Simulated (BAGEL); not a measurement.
**CASPT2(7,6)/cc-pVTZ (density fitting with qzvpp-jkfit) run of NH2 (SMILES [NH2])**

Aim: the vertical doublet–quartet gap of NH2 at CASPT2(7,6)/cc-pVTZ (density fitting with qzvpp-jkfit), from 2 runs. 

The calculation is run with BAGEL 1.2.2.

1 further run of the same task is left out (set aside as unsound or not needed).

**1. Starting point**

The species is NH2 (3 atoms), meant as a doublet with charge 0. SMILES: `[NH2]`. The coordinates come from a GFN2-xTB relaxation.

Bond lengths: N1–H2 1.014 Å, N1–H3 1.014 Å. Angles: H2–N1–H3 110.0°.

**2. A single-point energy at CASPT2(7,6)/cc-pVTZ (density fitting with qzvpp-jkfit)**

The input, input.json:

```json
{ "bagel": [

{
  "title": "molecule",
  "basis": "cc-pvtz.json",
  "df_basis": "qzvpp-jkfit",
  "angstrom": "true",
  "geometry": [
    { "atom": "N", "xyz": [    0.307180,   -0.182210,    0.151440 ] },
    { "atom": "H", "xyz": [    0.155580,    0.820260,    0.174790 ] },
    { "atom": "H", "xyz": [   -0.462760,   -0.638040,   -0.326220 ] }
  ]
},
{
  "title": "hf",
  "charge": 1
},
{
  "title": "casscf",
  "nstate": 1,
  "nact": 6,
  "nclosed": 1,
  "nspin": 1,
  "maxiter": 200,
  "natocc": "true"
},
{
  "title": "print",
  "file": "orbitals.molden",
  "orbitals": "true"
},
{
  "title": "smith",
  "method": "caspt2",
  "ms": "true",
  "xms": "true",
  "sssr": "true",
  "shift": 0.0,
  "ncore": 1
}

]}
```

The basis set cc-pVTZ is read from a file made from the Basis Set Exchange's data (not shown).

Started as:

```bash
BAGEL_NUM_THREADS=1 BAGEL input.json > input.out
```

Standard output:

```text
* using 1 threads per process

  ===============================================================
  ===============================================================

  *** Geometry ***

  { "atom" : "N", "xyz" : [      0.580486,     -0.344327,      0.286180 ] },
  { "atom" : "H", "xyz" : [      0.294004,      1.550067,      0.330305 ] },
  { "atom" : "H", "xyz" : [     -0.874490,     -1.205721,     -0.616466 ] },

  Number of auxiliary basis functions:      113

  Since a DF basis is specified, we compute 2- and 3-index integrals:
    o Being stored without compression. Storage requirement is 0.003 GB

  Number of basis functions:       58
  Number of electrons      :        9

    * METHOD: MOLECULE                             0.02

  *** RHF ***

  === Nuclear Repulsion ===
     7.6232486403

      * DIIS with orbital gradients will be used.

  === RHF iteration (cc-pvtz.json) ===
      0        -55.12873759          0.01333046           0.00
      1        -55.15329065          0.00293666           0.00
      2        -55.15459047          0.00072693           0.00
      3        -55.15467708          0.00018178           0.00
      4        -55.15468255          0.00003602           0.00
      5        -55.15468286          0.00000716           0.00
      6        -55.15468287          0.00000087           0.00
      7        -55.15468287          0.00000014           0.00
      8        -55.15468287          0.00000002           0.00
      9        -55.15468287          0.00000000           0.00
    * SCF iteration converged.

    * Permanent dipole moment:
           (    0.607500,    -0.360361,     0.299491) a.u.

    * METHOD: HF                                   0.04

  ---------------------------
      CASSCF calculation
  ---------------------------

    * nstate   :      1
    * nclosed  :      1
    * nact     :      6
    * nvirt    :     51
  === CASSCF iteration (cc-pvtz.json) ===

    * Using the second-order algorithm

      0  0       -55.55787029     2.78e-02      0.00

      1  0       -55.60773112     3.22e-03      0.02

      2  0       -55.62713816     1.88e-03      0.02

      3  0       -55.62796623     6.79e-04      0.02

      4  0       -55.62799925     2.24e-04      0.02

      5  0       -55.62800323     7.75e-05      0.02

      6  0       -55.62800387     2.84e-05      0.02

      7  0       -55.62800399     1.10e-05      0.02

      8  0       -55.62800401     4.50e-06      0.02

      9  0       -55.62800402     1.91e-06      0.02

     10  0       -55.62800402     8.34e-07      0.02

     11  0       -55.62800402     3.72e-07      0.02

     12  0       -55.62800402     1.69e-07      0.02

     13  0       -55.62800402     7.70e-08      0.02

     14  0       -55.62800402     3.54e-08      0.02

     15  0       -55.62800402     1.64e-08      0.01

     16  0       -55.62800402     7.59e-09      0.01

    * Second-order optimization converged. *

     guess   0:   closed 111...               open ...1..

  === FCI iteration ===

      0  0       -55.58002376     1.81e-02      0.00
      1  0       -55.62583611     4.04e-03      0.00
      2  0       -55.62793161     7.01e-04      0.00
      3  0       -55.62800095     1.36e-04      0.00
      4  0       -55.62800377     3.90e-05      0.00
      5  0       -55.62800401     8.89e-06      0.00
      6  0       -55.62800402     1.53e-06      0.00
      7  0       -55.62800402     2.94e-07      0.00
      8  0       -55.62800402     6.60e-08      0.00
      9  0       -55.62800402     1.47e-08      0.00
     10  0       -55.62800402     3.38e-09      0.00
     11  0       -55.62800402     4.54e-10      0.00
     12  0 *     -55.62800402     7.84e-11      0.00

     * ci vector, state   0, <S^2> = 0.7500
       222a..     0.9875435503
       22.a.2     0.0714294951
       2.2a2.     0.0695792410
       2baaab    -0.0538106342
       2ababa    -0.0537843520

    * METHOD: CASSCF                               0.29

    * METHOD: PRINT                                0.01

  === SMITH program ===

    * freezing 1 orbital

    * Approximate memory requirement for SMITH calulation per MPI process:
      o Storage requirement for T-amplitude, lambda, and residual is 0.00 GB
      o Storage requirement for MO integrals is 0.00 GB
    * Calculating and saving rdm4f

    * Zeroth order energy : state  0       -4.5798245937

    * CASPT2 iteration is performed using redundant basis

      ---- iteration ----

        0    -0.14827633     0.00997594      0.02
        1    -0.14957557     0.00112384      0.02
        2    -0.14961636     0.00015847      0.02
        3    -0.14961679     0.00001788      0.02
        4    -0.14961680     0.00000297      0.02
        5    -0.14961680     0.00000042      0.02

      -------------------

    * CASPT2 energy : state  0      -55.7776208219
        reference weight              0.9615834710

    * METHOD: SMITH                                0.21

  ===============================================================
```

Wall time 0.72 s (1 thread of Arm Neoverse V2, shared host).

**3. The quartet at the same level**

The input, input.json:

```json
{ "bagel": [

{
  "title": "molecule",
  "basis": "cc-pvtz.json",
  "df_basis": "qzvpp-jkfit",
  "angstrom": true,
  "geometry": [
    { "atom": "N", "xyz": [       0.307180,      -0.182210,       0.151440 ] },
    { "atom": "H", "xyz": [       0.155580,       0.820260,       0.174790 ] },
    { "atom": "H", "xyz": [      -0.462760,      -0.638040,      -0.326220 ] }
  ]
},

{ "title": "hf", "charge": 1 },

{ "title": "casscf", "nstate": 1, "nact": 6, "nclosed": 1, "nspin": 3, "maxiter": 200, "natocc": true },

{ "title": "print", "file": "orbitals.molden", "orbitals": true },

{ "title": "smith", "method": "caspt2", "ms": true, "xms": true, "sssr": true, "shift": 0.0, "ncore": 1 }

]}
```

The basis set cc-pVTZ is read from a file made from the Basis Set Exchange's data (not shown).

Started as:

```bash
BAGEL_NUM_THREADS=1 BAGEL input.json > input.out
```

Standard output:

```text
* using 1 threads per process

  ===============================================================
  ===============================================================

  *** Geometry ***

  { "atom" : "N", "xyz" : [      0.580486,     -0.344327,      0.286180 ] },
  { "atom" : "H", "xyz" : [      0.294004,      1.550067,      0.330305 ] },
  { "atom" : "H", "xyz" : [     -0.874490,     -1.205721,     -0.616466 ] },

  Number of auxiliary basis functions:      113

  Since a DF basis is specified, we compute 2- and 3-index integrals:
    o Being stored without compression. Storage requirement is 0.003 GB

  Number of basis functions:       58
  Number of electrons      :        9

    * METHOD: MOLECULE                             0.02

  *** RHF ***

  === Nuclear Repulsion ===
     7.6232486403

      * DIIS with orbital gradients will be used.

  === RHF iteration (cc-pvtz.json) ===
      0        -55.12873759          0.01333046           0.00
      1        -55.15329065          0.00293666           0.00
      2        -55.15459047          0.00072693           0.00
      3        -55.15467708          0.00018178           0.00
      4        -55.15468255          0.00003602           0.00
      5        -55.15468286          0.00000716           0.00
      6        -55.15468287          0.00000087           0.00
      7        -55.15468287          0.00000014           0.00
      8        -55.15468287          0.00000002           0.00
      9        -55.15468287          0.00000000           0.00
    * SCF iteration converged.

    * Permanent dipole moment:
           (    0.607500,    -0.360361,     0.299491) a.u.

    * METHOD: HF                                   0.04

  ---------------------------
      CASSCF calculation
  ---------------------------

    * nstate   :      1
    * nclosed  :      1
    * nact     :      6
    * nvirt    :     51
  === CASSCF iteration (cc-pvtz.json) ===

    * Using the second-order algorithm

      0  0       -55.30292511     2.58e-02      0.00

      1  0       -55.34435711     4.26e-03      0.02

      2  0       -55.35585304     1.07e-03      0.02

[... 119 lines of this table left out ...]

     63  0       -55.35730286     8.78e-09      0.02

    * Second-order optimization converged. *

     guess   0:   closed 11....               open ..111.

  === FCI iteration ===

      0  0       -55.33658730     2.11e-02      0.00
      1  0       -55.35668694     3.42e-03      0.00
      2  0       -55.35726259     7.56e-04      0.00
      3  0       -55.35730052     1.68e-04      0.00
      4  0       -55.35730255     4.92e-05      0.00
      5  0       -55.35730279     2.30e-05      0.00
[... 7 lines of this table left out ...]
     13  0       -55.35730286     2.88e-10      0.00
     14  0 *     -55.35730286     4.94e-11      0.00

     * ci vector, state   0, <S^2> = 3.7500
       22aaa.    -0.9941573452
       2.aaa2    -0.0774202728

    * METHOD: CASSCF                               1.18

    * METHOD: PRINT                                0.01

  === SMITH program ===

    * freezing 1 orbital

    * Approximate memory requirement for SMITH calulation per MPI process:
      o Storage requirement for T-amplitude, lambda, and residual is 0.00 GB
      o Storage requirement for MO integrals is 0.00 GB
    * Calculating and saving rdm4f

    * Zeroth order energy : state  0       -4.6184629011

    * CASPT2 iteration is performed using redundant basis

      ---- iteration ----

        0    -0.14449793     0.00718992      0.02
        1    -0.14546202     0.00090321      0.02
        2    -0.14550034     0.00017499      0.02
        3    -0.14550117     0.00002590      0.02
        4    -0.14550121     0.00000622      0.02
        5    -0.14550121     0.00000093      0.02

      -------------------

    * CASPT2 energy : state  0      -55.5028040672
        reference weight              0.9582614525

    * METHOD: SMITH                                0.21

  ===============================================================
```

It took 1.6 s on 1 thread of Arm Neoverse V2, shared host.

**4. Results**

Level: CASPT2(7,6)/cc-pVTZ (density fitting with qzvpp-jkfit), 1 core orbital frozen.

| quantity | value |
| --- | --- |
| doublet: total energy | -55.77762 Eh |
| quartet: total energy | -55.50280 Eh |
| vertical energy of the quartet above the doublet | 7.478 eV |

What this shows: At this shape the quartet lies 7.48 eV (722 kJ/mol) above the doublet.
